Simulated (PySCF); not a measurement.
**C3H5S− (SMILES C=CC[S-]): levels of theory compared**

Aim: a comparison of 5 runs (HF/def2-SVP, B3LYP/6-31G*, PBE0/def2-SVP, PBE0/def2-SVPD, CCSD(T)/pcseg-1) of C3H5S−. The job is set up through a Python script.

Program for the calculation: PySCF 2.14.0.

### 1 The structure to begin with

C3H5S−: 9 atoms, total charge -1, spin state singlet. SMILES: `C=CC[S-]`. The coordinates come from a GFN2-xTB relaxation. This is one conformer, not always the lowest.

Bond lengths: C1–C2 1.330 Å, C2–C3 1.476 Å, C3–S4 1.822 Å, C1–H5 1.081 Å, C1–H6 1.080 Å, C2–H7 1.085 Å, C3–H8 1.096 Å, C3–H9 1.099 Å. Some angles: C1–C2–C3 125.4°, C2–C3–S4 104.8°, C1–C2–H7 119.6°, C3–C2–H7 114.6°, C2–C1–H5 122.3°, C2–C1–H6 121.5°, C2–C3–H8 112.1°, C2–C3–H9 112.2°, S4–C3–H8 109.7°, S4–C3–H9 108.7°.

### 2 Energy and gradient at HF/def2-SVP (run 1)

run.py reads:

```python
import pyscf.grad
from pyscf import gto

mol = gto.M(
    atom=[
    ('C', (-0.278940, 1.256860, -0.581520)),
    ('C', (0.394800, 0.134420, -0.348530)),
    ('C', (0.109230, -0.824790, 0.736070)),
    ('S', (-0.639280, -2.261020, -0.099400)),
    ('H', (-0.108760, 1.860870, -1.461300)),
    ('H', (-1.059500, 1.595080, 0.083300)),
    ('H', (1.153510, -0.191300, -1.051700)),
    ('H', (-0.593970, -0.417100, 1.471900)),
    ('H', (1.022900, -1.153030, 1.251190)),
],
    verbose=3,
    max_memory=1860,
    spin=0,
    basis='def2-svp',
    charge=-1,
)

mf = mol.RHF()
mf.conv_tol = 1e-10
mf.kernel()
if not mf.converged:
    mf = mf.newton().run(mf.mo_coeff, mf.mo_occ)

etot = mf.e_tot
print('E(%s) = %.9f' % ('HF', etot))
grad = mf.Gradients().kernel()
mf.analyze()
```

The run is started by

```bash
$ OMP_NUM_THREADS=1 python run.py
```

Standard output:

```text
converged SCF energy = -513.791271018114
[... 14 lines left out ...]
MO #5   energy= -8.61793140302392  occ= 2
[... 9 lines left out ...]
MO #15  energy= -0.360825256579758 occ= 2
[... 9 lines left out ...]
MO #25  energy= 0.428275614501412  occ= 0
[... 9 lines left out ...]
MO #35  energy= 0.917124739088472  occ= 0
[... 9 lines left out ...]
MO #45  energy= 1.21898391279859   occ= 0
[... 9 lines left out ...]
MO #55  energy= 1.62958708440956   occ= 0
[... 9 lines left out ...]
MO #65  energy= 2.25824472521611   occ= 0
[... 9 lines left out ...]
MO #75  energy= 2.82609836711115   occ= 0
[... 9 lines left out ...]
MO #85  energy= 3.86485978778647   occ= 0
[... 11 lines left out ...]
WARN: System has nonzero charge -1; the dipole moment is origin-dependent.
Location of origin: [0. 0. 0.]

Dipole moment(X, Y, Z, Debye):  2.86908,  8.14779,  0.78074
```

Run time: 10 s. Hardware: 1 thread of Intel Xeon at 2.70GHz, shared host; peak memory 0.17 GiB.

### 3 Energy and gradient at B3LYP/6-31G(d) (Cartesian functions) (run 2)

calc.py reads:

```python
from pyscf import gto, dft

mol = gto.Mole()
mol.atom = '''
C     -0.527120     2.375121    -1.098914
C      0.746064     0.254017    -0.658626
C      0.206415    -1.558627     1.390971
S     -1.208064    -4.272709    -0.187839
H     -0.205527     3.516535    -2.761457
H     -2.002165     3.014264     0.157414
H      2.179818    -0.361505    -1.987425
H     -1.122441    -0.788205     2.781488
H      1.933001    -2.178911     2.364406
'''
mol.basis = '6-31g*'
mol.unit = 'bohr'
mol.cart = True
mol.charge = -1
mol.spin = 0
mol.max_memory = 1860
mol.verbose = 4
mol.build()

mf = dft.RKS(mol)
mf.xc = 'b3lyp'
mf.grids.level = 5
mf.conv_tol = 1e-10
mf.kernel()
if not mf.converged:
    mf = mf.newton().run(mf.mo_coeff, mf.mo_occ)

e_final = mf.e_tot
print('Final energy', e_final)
grad = mf.nuc_grad_method().kernel()
mf.analyze()
```

The run is started by

```bash
$ OMP_NUM_THREADS=1 python calc.py
```

Standard output:

```text
PySCF version 2.14.0

[... 81 lines left out ...]
Final energy -515.5068841508592
[... 24 lines left out ...]
MO #4   energy= -9.9998943006031   occ= 2
[... 9 lines left out ...]
MO #14  energy= -0.251896479930076 occ= 2
[... 9 lines left out ...]
MO #24  energy= 0.299556182720867  occ= 0
[... 9 lines left out ...]
MO #34  energy= 0.684869489038767  occ= 0
[... 9 lines left out ...]
MO #44  energy= 1.04023218389428   occ= 0
[... 9 lines left out ...]
MO #54  energy= 1.44364151306292   occ= 0
[... 9 lines left out ...]
MO #64  energy= 2.4136073190456    occ= 0
[... 9 lines left out ...]
MO #74  energy= 4.58939540948955   occ= 0
[... 87 lines left out ...]
WARN: System has nonzero charge -1; the dipole moment is origin-dependent.
Location of origin: [0. 0. 0.]

Dipole moment(X, Y, Z, Debye):  2.95207,  8.38159,  0.98293
```

It took 42 s on 1 thread of Intel Xeon at 2.70GHz, shared host; peak memory 0.73 GiB.

### 4 Energy and gradient at PBE0/def2-SVP (run 3)

run.py reads:

```python
# C=CC[S-]
import pyscf.grad
from pyscf import gto, dft

system = gto.M(
    atom='''
C   -0.278940   1.256860  -0.581520
C    0.394800   0.134420  -0.348530
C    0.109230  -0.824790   0.736070
S   -0.639280  -2.261020  -0.099400
H   -0.108760   1.860870  -1.461300
H   -1.059500   1.595080   0.083300
H    1.153510  -0.191300  -1.051700
H   -0.593970  -0.417100   1.471900
H    1.022900  -1.153030   1.251190
''',
    basis='def2-svp',
    max_memory=1860,
    verbose=3,
    charge=-1,
)

mf = dft.RKS(system, xc='pbe0')
mf.conv_tol = 1e-10
mf.grids.level = 5
mf.kernel()
if not mf.converged:
    mf = mf.newton().run(mf.mo_coeff, mf.mo_occ)

etot = mf.e_tot
print(f'total energy: {etot:.8f} hartree')
grad = mf.Gradients().kernel()
dip = mf.dip_moment()
pop, q = mf.mulliken_pop()
```

The run is started by

```bash
$ OMP_NUM_THREADS=1 python run.py
```

Standard output:

```text
converged SCF energy = -515.002381893883
total energy: -515.00238189 hartree
--------------- RKS gradients ---------------
         x                y                z
0 C    -0.0006727999    -0.0111573890     0.0023778307
1 C     0.0001579237     0.0053762808    -0.0077178716
2 C     0.0036572997     0.0129728809     0.0050684503
[... 5 lines of this table left out ...]
8 H    -0.0052286998    -0.0035081399    -0.0046291496
----------------------------------------------

WARN: System has nonzero charge -1; the dipole moment is origin-dependent.
Location of origin: [0. 0. 0.]

Dipole moment(X, Y, Z, Debye):  2.59759,  7.51314,  0.86751
[... 95 lines left out ...]
charge of    8H =     -0.00445
```

Wall time 49 s (1 thread of Intel Xeon at 2.70GHz, shared host); peak memory 0.83 GiB.

Run 4 isn't shown in full; the table further down has it.

### 5 A single-point energy at CCSD(T)/pcseg-1 (run 5)

start.xyz reads:

```xyz
9

C     -0.278940     1.256860    -0.581520
C      0.394800     0.134420    -0.348530
C      0.109230    -0.824790     0.736070
S     -0.639280    -2.261020    -0.099400
H     -0.108760     1.860870    -1.461300
H     -1.059500     1.595080     0.083300
H      1.153510    -0.191300    -1.051700
H     -0.593970    -0.417100     1.471900
H      1.022900    -1.153030     1.251190
```

run.py reads:

```python
from pyscf import gto, cc

molecule = gto.M(
    atom='start.xyz',
    verbose=4,
    max_memory=1860,
    basis='pcseg-1',
    charge=-1,
)

myscf = molecule.RHF()
myscf.conv_tol = 1e-10
myscf.kernel()
if not myscf.converged:
    myscf = myscf.newton().run(myscf.mo_coeff, myscf.mo_occ)

mycc = cc.CCSD(myscf, frozen=8)
mycc.kernel()
e_t = mycc.ccsd_t()
energy = mycc.e_tot + e_t
print('Final energy', energy)
dip = myscf.dip_moment()
pop, q = myscf.mulliken_pop()
```

The run is started by

```bash
$ OMP_NUM_THREADS=1 python run.py
```

Standard output:

```text
PySCF version 2.14.0

[... 67 lines left out ...]
converged SCF energy = -513.960911198329
[... 12 lines left out ...]
Init t2, MP2 energy = -514.501135162438  E_corr(MP2) -0.540223964108469
[... 12 lines left out ...]
CCSD converged
[... 2 lines left out ...]
Final energy -514.5647170695818
[... 1 line left out ...]
WARN: System has nonzero charge -1; the dipole moment is origin-dependent.
[... 2 lines left out ...]
Dipole moment(X, Y, Z, Debye):  3.13570,  8.92316,  0.92665
[... 95 lines left out ...]
charge of    8H =      0.08061
```

It took 31 s on 1 thread of Intel Xeon at 2.70GHz, shared host; peak memory 0.41 GiB.

### 6 All runs side by side

```
run                               level  Cartesian functions  integration grid  energy (Eh)  HOMO energy (eV)  LUMO energy (eV)  HOMO–LUMO gap (eV)  wall time
  1                         HF/def2-SVP                   no                 –  -513.791271             -1.65              9.38               11.03       10 s
  2  B3LYP/6-31G* (Cartesian functions)                  yes                 5  -515.506884              0.99              5.42                4.43       42 s
  3                       PBE0/def2-SVP                   no                 5  -515.002382              1.01              5.47                4.47       49 s
  4                      PBE0/def2-SVPD                   no                 5  -515.038530             -0.07              4.50                4.58       80 s
  5                     CCSD(T)/pcseg-1                   no                 –  -514.564717             -2.28              8.60               10.87       31 s
```

### 7 Outcome

| quantity | value |
| --- | --- |
| run 5: total energy | -514.56472 Eh |
| run 5: HOMO energy (Hartree–Fock orbitals) | -2.28 eV |
| run 5: LUMO energy (Hartree–Fock orbitals) | 8.60 eV |
| run 5: HOMO–LUMO gap (to an unbound level, set by the basis) | 10.87 eV |
| run 5: correlation energy (8 core orbitals frozen) | -603.8 mEh |
| run 5: (T) correction | -20.00 mEh |
| run 5: T1 diagnostic | 0.012 |

What this shows: Over runs 1, 2, 3, 4 the HOMO–LUMO gap runs from 4.43 eV (B3LYP/6-31G*) to 11.03 eV (HF/def2-SVP). The two ends differ in method and basis. The empty levels of an anion lie above zero and hang on the basis. Totals of different functionals can't be ranked against each other. In runs 2, 3 the HOMO lies above zero, so the outermost electron may be held by the basis alone. All runs together took 3.5 min, the longest 80 s.
